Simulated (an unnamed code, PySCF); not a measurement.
Pair of molecules: C2H4 (SMILES C=C) (first 6 atoms) with C2H4 (SMILES C=C); geometry from B3LYP-D3(BJ)/def2-TZVP.
(charge 0, multiplicity 1):
```xyz
12

C      0.723     0.105     0.543
C     -0.561    -0.218     0.499
H      1.312     0.218    -0.359
H      1.238     0.271     1.482
H     -1.154    -0.332     1.399
H     -1.074    -0.383    -0.441
C     -0.241     0.698     4.253
C      0.081    -0.586     4.305
H     -0.341     1.224     3.311
H     -0.419     1.276     5.151
H      0.180    -1.109     5.248
H      0.259    -1.167     3.408
```

Counterpoise-corrected where a basis set is named; no monomer relaxation.

Correlated levels freeze the cores. CBS: X⁻³ extrapolation of the correlation energy, Hartree–Fock from the larger set.

The values were computed with the unnamed code (Gaussian basis) for Hartree–Fock, density functionals and correlated methods; PySCF for the dispersion terms. Values without a source in brackets are computed.

PBE/def2-TZVPPD gives -0.36 kcal/mol for the interaction energy.

Question: Where do these levels fall relative to PBE: PBE-D3(BJ)/def2-TZVPPD, r2SCAN/def2-TZVPPD, B3LYP/def2-TZVPPD, wB97M-V/def2-TZVPPD, B2PLYP/def2-TZVPPD, MP2/CBS(aug-cc-pVDZ, aug-cc-pVTZ), MP2/CBS(aug-cc-pVDZ, aug-cc-pVTZ) + ΔCCSD(T)/aug-cc-pVDZ.

Answer: Each level's interaction energy minus PBE's: PBE-D3(BJ)/def2-TZVPPD -1.27; r2SCAN/def2-TZVPPD -0.48; B3LYP/def2-TZVPPD 0.78; wB97M-V/def2-TZVPPD -0.91; B2PLYP/def2-TZVPPD 0.05; MP2/CBS(aug-cc-pVDZ, aug-cc-pVTZ) -1.19; MP2/CBS(aug-cc-pVDZ, aug-cc-pVTZ) + ΔCCSD(T)/aug-cc-pVDZ -1.10 kcal/mol. 2 of 7 lie above PBE; the widest gap is to PBE-D3(BJ)/def2-TZVPPD.

The unnamed code is a first-principles code.
